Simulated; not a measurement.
Input file:

```yaml
crystal:
  periodic: [false, false, false]
  atoms:
    - {symbol: Ta, position_ang: [0.000000, 0.000000, 0.000000]}
    - {symbol: N, position_ang: [0.000000, 0.000000, 1.819600]}
basis:
  gaussian: {orbitals: def2-SVP}
total_charge: 1
magnetization: {spin_polarized: true, initial_magnetization: 5}
hamiltonian: {xc: {name: PBE0}}
output: {orbitals: {seedname: orbitals}}
```

```sh
$ dft run in.yaml --threads 1 --pin off --events-out ev --progress --plain --max-ram 2393MiB
```

Output:

```
457 factors; integrals over basis functions are off by at most 8.5e-4 eV
mean field evaluation 1: about -3017.3751 eV, gradient 3.3e1 eV
mean field evaluation 2: about -2991.3227 eV, gradient 7.6e1 eV
mean field evaluation 4: about -3023.0419 eV, gradient 2.0e0 eV
mean field evaluation 8: about -3023.1055 eV, gradient 1.1e-1 eV
mean field evaluation 16: about -3023.1056 eV, gradient 2.2e-5 eV
mean field evaluation 32: about -3023.0001 eV, gradient 8.6e-1 eV
mean field -3023.10559042 eV, -111.0970813135 hartree, gradient 2.4e-6 eV, S^2 8.753718; 2 other end points of the search recorded, 0 dependent functions left out
reference -3023.10562209 eV, -111.0970824770 hartree; 12, 7 occupied and 34, 39 virtual orbitals, 457 factors
Total energy: -3023.10562209 eV, -111.0970824770 hartree
```

Ran on 1 thread of Arm Neoverse V2, shared host: 2.8 s wall, 0.11 GiB peak host memory.
